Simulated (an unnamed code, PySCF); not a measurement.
Wanted: the gas-phase enthalpy of formation of CCC(=O)O at 298 K. Reaction (SMILES): CCC(=O)O + 3 C (CH4) → C=O (CH2O) [formaldehyde] + 2 CC (C2H6) + CO (CH4O) [methanol]; bond separation energy.

Each molecule is optimised on its own at B3LYP-D3(BJ)/def2-TZVP (unnamed code), one conformer each, not searched for the lowest. Cores are frozen in the correlated levels unless marked. Open shells are spin-unrestricted. No spin-orbit coupling. Non-relativistic. CBS marks a two-point X^-3 extrapolation of the correlation energy; Hartree-Fock from the larger set. The bracket is a focal-point correction in the basis named. Thermal terms are rigid-rotor harmonic-oscillator values from B3LYP-D3(BJ) frequencies (PySCF) at 298.15 K and 1 atm. 1 Eh = 627.5095 kcal/mol. PBE is always shown; the other two functionals were drawn at random. The atomisation route leaves out scalar relativity and anharmonic zero-point terms, the atoms' spin-orbit terms, and in the frozen-core level the core correlation. Atomic data: G2/97 table in ASE.

Tabulated enthalpies of formation of the partners: C (CH4) -17.8 kcal/mol, ATcT 1.112; C=O (CH2O) -26.1 kcal/mol, ATcT 1.112; CC (C2H6) -20.0 kcal/mol, ATcT 1.112; CO (CH4O) -48.0 kcal/mol, ATcT 1.112. G2/97 and CRC values are older and not checked against later work.

```csv
level,computed ΔH of the reaction (kcal/mol),ΔHf by atomisation and measured atoms (kcal/mol)
PBE/def2-TZVPD (unnamed code),47.5,-135.2
r2SCAN-D4/def2-TZVPD (unnamed code + dftd4),51.2,-110.9
wB97M-V/def2-TZVPD (unnamed code),47.6,-109.2
"RI-MP2/CBS(cc-pVTZ,cc-pVQZ)+[CCSD(T)-MP2]/cc-pVTZ (unnamed code)",46.6,-107.9
```

### Question
Derive ΔHf from the reaction at each level, and compare how far the levels part by the two routes.

### Answer

The partners sum to -60.7 kcal/mol (products minus other reactants), so ΔHf = (-60.7 - ΔH):
- PBE/def2-TZVPD: -108.2; errors +0.7 by the reaction, -26.3 by atomisation
- r2SCAN-D4/def2-TZVPD: -111.9; errors -3.0 by the reaction, -2.0 by atomisation
- wB97M-V/def2-TZVPD: -108.3; errors +0.6 by the reaction, -0.3 by atomisation
- RI-MP2/CBS(cc-pVTZ,cc-pVQZ)+[CCSD(T)-MP2]/cc-pVTZ: -107.3; errors +1.6 by the reaction, +1.0 by atomisation
All levels span 4.6 kcal/mol by the reaction and 27.3 by atomisation; without PBE they span 4.6 and 3.0. The errors are against the measured -108.9 kcal/mol (CRC Handbook).
